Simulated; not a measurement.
One composition, many first guesses: [methanol]+. Multiplicity 2 throughout.

Start A:

```xyz
6

C     -0.3630     0.0094     0.0148
O      0.9067    -0.4357    -0.3972
H     -0.4969    -0.0931     1.0970
H     -1.0899    -0.6217    -0.4926
H     -0.5384     1.0527    -0.2686
H      1.5813     0.0882     0.0466
```
Charge +1, spin multiplicity 2.

Method: PBE/def2-TZVP, unrestricted.

```tsv
	start	first stationary point	final structure	point group; torsions H3-C1-O2-H6 (°)	ΔE (kcal/mol)
A	torsions set: H3-C1-O2-H6 = -60 deg	minimum	same bonds	Cs; -50	1.1
B	torsions set: H3-C1-O2-H6 = 0 deg	minimum	same bonds	Cs; 0	0.0
C	torsions set: H3-C1-O2-H6 = 180 deg	minimum	same bonds	Cs; -180	1.1
D	reference geometry (rough parent molecule geometry)	minimum	same bonds	Cs; -51	1.1
E	torsions set: H3-C1-O2-H6 = 120 deg	minimum	same bonds	Cs; 132	0.0
F	torsions set: H3-C1-O2-H6 = 60 deg	minimum	same bonds	Cs; 51	1.1
G	flat 2D drawing taken as the geometry	saddle of order 3 (Cs; mode on H)	same bonds	Cs; 51	1.1
H	torsions set: H3-C1-O2-H6 = 90 deg	minimum	same bonds	Cs; 132	0.0
```

A symmetric start tends to keep its symmetry and may stop on a saddle point; such points were followed down their imaginary modes. ΔE is the electronic energy of the final structure above the lowest one found. Bonds are judged by distance (1.2 times the sum of covalent radii, 1.32 for bridging hydrogen, 1.5 where pieces are held stiffly; atoms across a flat four-ring of two O, N, S or halogen bridges, and doubly bridged s-block atoms, are not joined). A few starts can't show that the lowest structure is among them.
